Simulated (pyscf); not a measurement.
Thermochemistry of product channels of [Cl–Hf(Cl)–Cl]• (SMILES [Cl][Hf]([Cl])[Cl]) + H₂O (SMILES O) on the doublet surface, in eV, from ωB97M-D3(BJ)/def2-TZVP energies (ideal gas, 1 atm, RRHO with modes under 100 cm⁻¹ raised to 100, one conformer, R ln 2 for rigid chiral ones). Structures and frequencies: ωB97X-D3(BJ)/def2-SVP in PySCF.

```
products                                                           ΔE  ΔH(298 K)  ΔG(298 K)  ΔG(600 K)
--------------------------------------------------------------  -----  ---------  ---------  ---------
Cl–HfH(Cl)–Cl (SMILES [Cl][HfH]([Cl])[Cl]) + OH• (SMILES [OH])  +1.94      +1.76      +1.78      +1.79
HCl (SMILES Cl) + [HO–Hf(Cl)–Cl]• (SMILES [OH][Hf]([Cl])[Cl])   +0.18      +0.10      +0.08      +0.05
```

These are energies of the channels, which say nothing of barriers. Left out: orbital degeneracy and the spin-orbit lowering of OH. Open-shell species with a d-block atom are single-reference here; other states, and whether the spin sits on metal or ligand, were not checked. Elements past Kr carry the def2 core potentials, without spin-orbit coupling.
